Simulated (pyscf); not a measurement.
Elementary routes open to H₃Si–O–PH₂ + SiH₂ [singlet] in the gas phase (singlet surface):
A. H₃Si–O–PH–SiH₃ (H–P broken; P–Si, H–Si formed)
B. H₃Si–O–SiH₂–PH₂ (O–P broken; P–Si, O–Si formed)

Structures and frequencies: ωB97X-D3(BJ)/def2-SVP in PySCF. MP2 and CC: frozen core, UHF for open shells. ΔMP2 is the change of the MP2 total energy from the triple- to the quadruple-zeta basis.

Q: Rank the routes by free-energy barrier at 900 K, lowest first, for CCSD(T)/def2-TZVPP + ΔMP2(QZVPP) energies (ideal gas, 1 atm, RRHO with modes under 100 cm⁻¹ raised to 100, one conformer, R ln 2 for chiral ones without a mode under 150 cm⁻¹).

A: B (29.6 kcal/mol), A (31.4 kcal/mol)

Route B is the fastest of these, ahead of the next by 1.8 kcal/mol. The most stable products are those of B (ΔG = -52.6 kcal/mol), so kinetics and thermodynamics agree. At 298 K B is still the fastest. A: On the reactant side the descent ends in an adduct with a P–Si contact, 12.1 kcal/mol under the separated species and 2.7 kcal/mol under the saddle at ωB97X-D3(BJ)/def2-TZVP. B: On the reactant side the descent ends in an adduct with a O–Si contact, 20.0 kcal/mol under the separated species and 8.9 kcal/mol under the saddle at ωB97X-D3(BJ)/def2-TZVP. Only these routes are compared; each barrier is that of the saddle found, and lower ones may exist. The CCSD(T) − MP2 part came from the unnamed code, without density fitting, on the same reference.
